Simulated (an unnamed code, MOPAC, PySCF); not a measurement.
Isomers of C3H6O. All species are isolated molecules in the gas phase. One relaxed conformer stands for each flexible species; it need not be the lowest. Strings in code marks are SMILES.

Quantity: electronic energy of isomers of C3H6O relative to `CC(C)=O`, in eV. The restricted reference of `C=CCO`, `C/C=C/O` and `C/C=C\O` is unstable towards unrestricted orbitals. Semi-empirical values (MOPAC) are differences of heats of formation.

Level 1: frozen-core CCSD(T)/6-31g // B3LYP-D3(BJ)/def2-TZVP (unnamed code)
Level 2: PBE-D3(BJ)/def2-TZVP // B3LYP-D3(BJ)/def2-TZVP (PySCF)
Level 3: M06-2X/6-31G* // B3LYP-D3(BJ)/def2-TZVP (PySCF)
Level 4: PM3 // B3LYP-D3(BJ)/def2-TZVP (MOPAC)

```json
[
 {"species": "`C=COC` (C–C–O–C torsion 0°)", "level 1": "1.22", "level 2": "1.11", "level 3": "(withheld)", "level 4": "(withheld)"},
 {"species": "`C[C@@H]1CO1`", "level 1": "(withheld)", "level 2": "1.18", "level 3": "1.11", "level 4": "1.62"},
 {"species": "`C/C=C\\O` (C–C–O–H torsion 180°)", "level 1": "0.82", "level 2": "(withheld)", "level 3": "0.89", "level 4": "0.71"},
 {"species": "`C=CCO` (C–C–C–O torsion -128°, C–C–O–H torsion -169°)", "level 1": "1.05", "level 2": "(withheld)", "level 3": "1.24", "level 4": "0.99"},
 {"species": "`CCC=O` (C–C–C–O torsion 124°)", "level 1": "0.357", "level 2": "0.340", "level 3": "0.340", "level 4": "0.187"},
 {"species": "`C/C=C/O` (C–C–O–H torsion 180°)", "level 1": "0.85", "level 2": "(withheld)", "level 3": "0.92", "level 4": "0.68"},
 {"species": "`C=C(C)O` (C–C–O–H torsion 0°)", "level 1": "0.61", "level 2": "(withheld)", "level 3": "0.66", "level 4": "0.58"},
 {"species": "`OC1CC1` (H–O–C–C torsion 144°)", "level 1": "(withheld)", "level 2": "1.16", "level 3": "1.19", "level 4": "1.29"}
]
```

### Question
Complete the blanks.

### Answer

- `C=COC` (C–C–O–C torsion 0°), level 3: 1.07
- `C=COC` (C–C–O–C torsion 0°), level 4: 1.23
- `C[C@@H]1CO1`, level 1: 1.71
- `C/C=C\O` (C–C–O–H torsion 180°), level 2: 0.72
- `C=CCO` (C–C–C–O torsion -128°, C–C–O–H torsion -169°), level 2: 1.09
- `C/C=C/O` (C–C–O–H torsion 180°), level 2: 0.75
- `C=C(C)O` (C–C–O–H torsion 0°), level 2: 0.52
- `OC1CC1` (H–O–C–C torsion 144°), level 1: 1.53
